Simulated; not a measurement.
# Cohesive energies

Each row is free atoms less the crystal, per atom. Values in eV/atom.

Plane-wave PAW calculations with the program, its default PAW set, cutoff 420 eV, 500 eV for r2SCAN. The structures are at rest with PBE; other levels are single points on them. Neutral cells; Fermi-Dirac smearing of at most 0.10 eV in the solids, energies taken to zero width. The lattices are those relaxed with PBE, so at other levels the solids can be strained, which adds to the spread. A dispersion term (D3(BJ), or D4 for r2SCAN) was computed beside these levels and is taken off wherever the name lacks it. No zero-point or thermal terms. The runs are scalar-relativistic, without spin-orbit coupling. Spin states are those reached from the starting moments, not proven ground states. Fe (bcc): The state moves with the level: Fe (bcc) has a net moment of 2.6 μB with r2SCAN and 2.2 μB with PBE.

| system | PBE | r2SCAN | PBEsol | RPBE | LDA |
|---|---|---|---|---|---|
| Au (fcc) | 3.05 | 3.42 | 3.71 | 2.45 | 4.27 |
| Cd (hcp) | 0.75 | 1.06 | 1.17 | 0.35 | 1.45 |
| Ta (bcc) | 8.13 | 7.95 | 8.94 | 7.50 | 9.54 |
| Fe (bcc) | 4.91 | 4.66 | 5.66 | 4.29 | 6.38 |
| Re (hcp) | 7.84 | 7.54 | 8.80 | 7.07 | 9.62 |
| Zn (hcp) | 1.11 | 1.46 | 1.56 | 0.73 | 1.83 |

Over these rows alone:
- r2SCAN less PBE: mean 0.05, median 0.07, from -0.31 to 0.37 eV/atom.
- PBEsol less PBE: mean 0.68, median 0.70, from 0.42 to 0.96 eV/atom.
- RPBE less PBE: mean -0.57, median -0.61, from -0.77 to -0.38 eV/atom.
- LDA less PBE: mean 1.22, median 1.31, from 0.71 to 1.78 eV/atom.

The six rows are a draw from the systems computed at all these levels, not a survey.
